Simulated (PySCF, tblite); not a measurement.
# C₂H₂N₂, a complex of two parts: NMR shifts, interaction energy, infrared bands, spin-spin couplings and core binding energies

Wanted: the NMR shifts, interaction energy, infrared bands, spin-spin couplings and core binding energies for `C#C` with `N#N`.

Programs: tblite 0.8.0 and PySCF 2.14.0. All values are calculated, for the isolated system unless a continuum is named. Atoms count from 0, parts from 1.

### 1 Starting point

6 atoms, charge 0, multiplicity 1; geometry: rigid parts in contact. Parts: 1 = atoms 0–3, `C#C`, charge 0; 2 = atoms 4–5, `N#N`, charge 0.

### 2 Search for minima with GFN2-xTB

What the job is given:

```
{"job": {"kind": "dock", "xc": "GFN2-xTB", "basis": "xTB"}, "charge": 0, "multiplicity": 1, "parts": [{"atoms": "0-3", "charge": 0, "multiplicity": 1}, {"atoms": "4-5", "charge": 0, "multiplicity": 1}]}
C     -0.595336     0.025974    -0.034601
C      0.595328    -0.026048     0.034693
H     -1.642257     0.071768    -0.095637
H      1.642266    -0.071693     0.095545
N      1.772558    -2.743074    -1.619796
N      2.123717    -1.715162    -1.781507
```

Method: GFN2-xTB search for minima from random contacts, gas phase.

Command:

```sh
> OMP_NUM_THREADS=1 python cluster_run.py task.json out
```

The driver reads the jobs from task.json and runs them one after another.

The program printed:

```text
step      E/eV     max force
  0    -298.55245    0.068
  1    -298.55241    0.171
  2    -298.55254    0.044
  3    -298.55266    0.066
  4    -298.55298    0.264
  5    -298.55344    0.364
  6    -298.55411    0.274
  7    -298.55511    0.132
  8    -298.55534    0.096
  9    -298.55634    0.088
 10    -298.55720    0.122
 11    -298.55863    0.269
 12    -298.55928    0.067
 13    -298.55937    0.091
 14    -298.55940    0.037
 15    -298.55943    0.023
 16    -298.55949    0.047
 17    -298.55951    0.033
 18    -298.55954    0.013

distinct minima (kcal/mol above the one taken): 0.00 -0.18
by PBE0-D3(BJ)/def2-SVP single points: 0.00 0.83
binding energy -0.724 kcal/mol
```

The steps of the relaxation:

```csv
step,energy from step 0 (eV),largest force (eV/Å)
0,0.0000,0.0679
1,0.0000,0.1706
2,-0.0001,0.0435
3,-0.0002,0.0661
4,-0.0005,0.2637
5,-0.0010,0.3641
6,-0.0017,0.2741
7,-0.0027,0.1322
8,-0.0029,0.0959
9,-0.0039,0.0882
10,-0.0048,0.1226
11,-0.0062,0.2690
12,-0.0068,0.0669
13,-0.0069,0.0916
14,-0.0069,0.0379
15,-0.0070,0.0232
16,-0.0070,0.0471
17,-0.0071,0.0332
18,-0.0071,0.0128
```

Distances of close pairs at the start and the end, largest changes first:

```csv
bond,before (Å),after (Å),change (Å)
C1–H3,1.050,1.049,-0.000
N4–N5,1.098,1.098,+0.000
C0–C1,1.194,1.194,-0.000
C0–H2,1.050,1.050,-0.000
```

Contacts between the parts in the structure taken on (a selection, picked against the atoms' radii; other short pairs can be missing):

```csv
atoms,distance (Å),kind (by distance and angle),angle (°)
C1···N5,3.08,inside the van der Waals sum,–
```

Minima and a leading contact of each: 0.00 kcal/mol, C1···N5 3.08 Å (inside the van der Waals sum); -0.18 kcal/mol, C1···N5 2.83 Å (inside the van der Waals sum).

### 3 Optimising the geometry at PBE0-D3(BJ)/def2-TZVPD

What the job is given:

```
{"job": {"xc": "PBE0", "basis": "def2-TZVPD", "d3": "d3bj", "grid": 2, "kind": "geom", "shake": 0.01}, "charge": 0, "multiplicity": 1, "parts": [{"atoms": "0-3", "charge": 0, "multiplicity": 1}, {"atoms": "4-5", "charge": 0, "multiplicity": 1}]}
C     -0.572602     0.014220    -0.017810
C      0.588014     0.077608     0.098530
H     -1.656860     0.002155    -0.137316
H      1.670034     0.126006     0.205002
N      1.769280    -2.880627    -1.813900
N      2.119451    -1.829603    -1.758901
```

The program printed:

```text
step   0  E = -186.70121226  max force = 0.087144
step   1  E = -186.70546259  max force = 0.005431
step   2  E = -186.70557169  max force = 0.001195
step   3  E = -186.70565035  max force = 0.002621
step   4  E = -186.70573581  max force = 0.003254
step   5  E = -186.70578401  max force = 0.001558
step   6  E = -186.70580170  max force = 0.000535
step   7  E = -186.70580798  max force = 0.000430
optimisation converged
```

It took 78 s on 1 thread of Arm Neoverse N1, shared host; peak memory 0.63 GiB.

Relaxation path:

```csv
step,energy from step 0 (eV),largest force component (eV/Å)
0,0.0000,4.4811
1,-0.1157,0.2793
2,-0.1186,0.0614
3,-0.1208,0.1348
4,-0.1231,0.1673
5,-0.1244,0.0801
6,-0.1249,0.0275
7,-0.1251,0.0221
```

Close pairs (by a distance rule), those that changed most:

```csv
bond,before (Å),after (Å),change (Å)
C0–C1,1.168,1.197,+0.029
C0–H2,1.091,1.065,-0.026
C1–H3,1.088,1.065,-0.024
N4–N5,1.109,1.089,-0.020
```

The next job starts from the end point, and lists it.

```csv
at the end point,value
point group (found at 0.08 Å tolerance),C1
"rotational constants (GHz, main isotopes)","25.335, 2.440, 2.247"
dipole moment (D),0.04
```

Contacts at the end point (a selection, picked against the atoms' radii; other short pairs can be missing):

```csv
atoms,distance (Å),kind (by distance and angle),angle (°)
C1···N5,3.54,at van der Waals distance,–
```

Against the parts relaxed at this level the binding energy is -0.69 kcal/mol, without counterpoise.

### 4 NMR shieldings: PBE0/pcSseg-2

What the job is given:

```
{"job": {"kind": "nmr", "xc": "PBE0", "basis": "pcSseg-2"}, "charge": 0, "multiplicity": 1, "parts": [{"atoms": "0-3", "charge": 0, "multiplicity": 1}, {"atoms": "4-5", "charge": 0, "multiplicity": 1}]}
C     -0.638223     0.101124     0.039688
C      0.540763     0.232862     0.199511
H     -1.686655    -0.020384    -0.100224
H      1.589484     0.354745     0.337533
N      1.661142    -2.891619    -1.907902
N      2.339197    -2.042795    -1.828953
```

With the program's defaults for keys left out, this is: GIAO PBE0/pcSseg-2 NMR shielding, non-relativistic, gas phase.

The program printed:

```text
coarse grid: 5536 points
cycle   1  E = -186.6671020093  dE =  2.697e-01  |g| = 3.456e-01  |ddm| = 1.858e+00
cycle   2  E = -186.6726774983  dE = -5.575e-03  |g| = 2.973e-01  |ddm| = 4.614e-01
cycle   3  E = -186.6956841908  dE = -2.301e-02  |g| = 2.072e-02  |ddm| = 2.846e-01
cycle   4  E = -186.6957466956  dE = -6.250e-05  |g| = 1.583e-02  |ddm| = 3.539e-02
cycle   5  E = -186.6957857827  dE = -3.909e-05  |g| = 6.524e-03  |ddm| = 8.852e-03
cycle   6  E = -186.6957937871  dE = -8.004e-06  |g| = 5.181e-04  |ddm| = 3.696e-03
final grid: 55144 points
cycle   7  E = -186.7020216126  dE = -3.812e-05  |g| = 4.072e-03  |ddm| = 3.163e-02
cycle   8  E = -186.7020227670  dE = -1.154e-06  |g| = 3.455e-03  |ddm| = 7.487e-03
cycle   9  E = -186.7020255079  dE = -2.741e-06  |g| = 9.484e-04  |ddm| = 3.706e-03
cycle  10  E = -186.7020256697  dE = -1.618e-07  |g| = 4.233e-04  |ddm| = 7.210e-04
cycle  11  E = -186.7020257075  dE = -3.776e-08  |g| = 7.476e-05  |ddm| = 2.282e-04
cycle  12  E = -186.7020257082  dE = -7.152e-10  |g| = 4.627e-05  |ddm| = 6.935e-05
cycle  13  E = -186.7020257086  dE = -4.638e-10  |g| = 5.238e-06  |ddm| = 2.778e-05
converged SCF energy = -186.7020257086

GIAO shielding tensors (ppm)
atom      isotropic    diamagn.    paramagn.     s11        s22        s33       span
  0 C      108.230     263.259    -155.029     23.468     23.696    277.526    254.058
  1 C      107.725     263.720    -155.995     20.772     23.722    278.680    257.908
  2 H       30.190      32.866      -2.675     24.979     25.161     40.431     15.453
  3 H       30.250      33.412      -3.163     24.780     25.903     40.066     15.285
  4 N      -88.081     324.583    -412.664   -301.976   -299.542    337.276    639.252
  5 N      -86.546     326.071    -412.618   -301.648   -297.161    339.169    640.817

== part 1 alone, relaxed ==
coarse grid: 3416 points
cycle   1  E = -77.2278273658  dE =  1.201e-01  |g| = 3.334e-01  |ddm| = 1.422e+00
cycle   2  E = -77.2323030267  dE = -4.476e-03  |g| = 2.937e-01  |ddm| = 4.472e-01
cycle   3  E = -77.2548874432  dE = -2.258e-02  |g| = 1.524e-02  |ddm| = 2.783e-01
cycle   4  E = -77.2549493346  dE = -6.189e-05  |g| = 1.879e-03  |ddm| = 3.045e-02
cycle   5  E = -77.2549499865  dE = -6.519e-07  |g| = 5.592e-05  |ddm| = 3.580e-03
final grid: 33160 points
cycle   6  E = -77.2570702357  dE = -2.640e-05  |g| = 3.090e-03  |ddm| = 3.480e-02
cycle   7  E = -77.2570708044  dE = -5.687e-07  |g| = 2.772e-03  |ddm| = 6.648e-03
cycle   8  E = -77.2570728581  dE = -2.054e-06  |g| = 1.147e-04  |ddm| = 3.097e-03
cycle   9  E = -77.2570728588  dE = -6.628e-10  |g| = 7.702e-05  |ddm| = 1.484e-04
cycle  10  E = -77.2570728598  dE = -1.017e-09  |g| = 4.309e-05  |ddm| = 7.447e-05
cycle  11  E = -77.2570728603  dE = -4.641e-10  |g| = 5.127e-07  |ddm| = 2.694e-05
converged SCF energy = -77.2570728603

GIAO shielding tensors (ppm)
atom      isotropic    diamagn.    paramagn.     s11        s22        s33       span
  0 C      108.699     261.403    -152.704     23.313     23.313    279.471    256.158
  1 C      108.700     261.403    -152.704     23.314     23.314    279.471    256.157
  2 H       30.259      31.513      -1.254     25.112     25.112     40.554     15.442
  3 H       30.259      31.514      -1.254     25.112     25.112     40.554     15.442

== part 2 alone, relaxed ==
coarse grid: 2128 points
cycle   1  E = -109.4391332922  dE =  1.476e-01  |g| = 9.101e-02  |ddm| = 1.188e+00
cycle   2  E = -109.4403994513  dE = -1.266e-03  |g| = 4.014e-02  |ddm| = 9.744e-02
cycle   3  E = -109.4407012186  dE = -3.018e-04  |g| = 9.059e-03  |ddm| = 4.899e-02
cycle   4  E = -109.4407173801  dE = -1.616e-05  |g| = 4.823e-04  |ddm| = 7.631e-03
cycle   5  E = -109.4407174169  dE = -3.672e-08  |g| = 8.769e-05  |ddm| = 7.411e-04
final grid: 21984 points
cycle   6  E = -109.4445579851  dE = -9.780e-06  |g| = 2.290e-03  |ddm| = 9.453e-03
cycle   7  E = -109.4445586146  dE = -6.296e-07  |g| = 1.527e-03  |ddm| = 3.642e-03
cycle   8  E = -109.4445590882  dE = -4.736e-07  |g| = 2.296e-05  |ddm| = 1.558e-03
cycle   9  E = -109.4445590883  dE = -7.168e-11  |g| = 6.432e-06  |ddm| = 3.333e-05
converged SCF energy = -109.4445590883

GIAO shielding tensors (ppm)
atom      isotropic    diamagn.    paramagn.     s11        s22        s33       span
  0 N      -86.687     325.179    -411.865   -300.003   -300.002    339.946    639.948
  1 N      -86.687     325.179    -411.865   -300.003   -300.002    339.946    639.948
```

Run time: 21 s. Hardware: 1 thread of Arm Neoverse N1, shared host; peak memory 0.67 GiB.

No reference compound was run at this level, so shieldings alone are listed.

```csv
atoms,environment,σ (ppm)
C1,"carbon bonded to C, H",107.7
C0,"carbon bonded to C, H",108.2
H2,hydrogen on a carbon bonded to C,30.19
H3,hydrogen on a carbon bonded to C,30.25
N4,nitrogen bonded to N,-88.1
N5,nitrogen bonded to N,-86.5
```

Charges from the same density, by scheme (e):

```csv
atoms,Mulliken,IAO,Hirshfeld,ESP fit
C0,-0.04,-0.21,-0.10,-0.31
C1,-0.07,-0.21,-0.10,-0.24
N4,0.01,0.00,0.00,0.00
N5,-0.01,0.00,0.00,0.00
```

Mayer bond orders: C0–C1 2.73, N4–N5 2.73.

Against the parts alone, each relaxed by itself:

```csv
atom,σ alone (ppm),σ in the cluster,shift on binding (ppm)
N4,-86.69,-88.08,+1.39
C1,108.70,107.72,+0.98
C0,108.70,108.23,+0.47
N5,-86.69,-86.55,-0.14
H2,30.26,30.19,+0.07
H3,30.26,30.25,+0.01
```

(Part 1 of 4 ends here.)
